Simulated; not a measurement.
Input:

```yaml
crystal:
  periodic: [false, false, false]
  atoms:
    - { symbol: C, position_ang: [0.63489, -1.883855, -0.271556] }
    - { symbol: C, position_ang: [0.603047, -0.459092, 0.322963] }
    - { symbol: C, position_ang: [-0.05348, 0.540986, -0.642879] }
    - { symbol: O, position_ang: [-1.512363, 0.612551, -0.690487] }
    - { symbol: C, position_ang: [-0.790821, 1.777687, -0.20428] }
    - { symbol: S, position_ang: [-1.009277, 2.353417, 1.482558] }
    - { symbol: H, position_ang: [-0.378628, -2.236226, -0.471691] }
    - { symbol: H, position_ang: [1.1949, -1.896781, -1.208469] }
    - { symbol: H, position_ang: [1.111535, -2.576405, 0.424702] }
    - { symbol: H, position_ang: [0.059487, -0.471681, 1.271377] }
    - { symbol: H, position_ang: [1.624796, -0.122698, 0.530663] }
    - { symbol: H, position_ang: [0.43605, 0.579252, -1.625065] }
    - { symbol: H, position_ang: [-0.767918, 2.627825, -0.898287] }
    - { symbol: H, position_ang: [-1.165016, 1.125821, 2.009251] }
basis:
  gaussian: { orbitals: STO-3G }
hamiltonian:
  xc: { name: BHLYP }
md:
  timestep: 0.5
  n_steps: 500
  ensemble: nve_milne
  temperature: 500.0
  initial_velocities: maxwell_boltzmann
  seed: 674016
scf:
  lower_state_search: "off"
```

Command:

```bash
$ dft run input.yaml --threads 1 --pin off --max-ram 2048MiB --backend cpu --events-out ev --progress --plain --runs-dir out
```

Hardware: 1 thread of Arm Neoverse V2, on a shared host.

Question: Roughly how long does this run take, and how much memory?

Answer: 17 min, with a peak of 0.086 GiB, for 501 ionic steps.
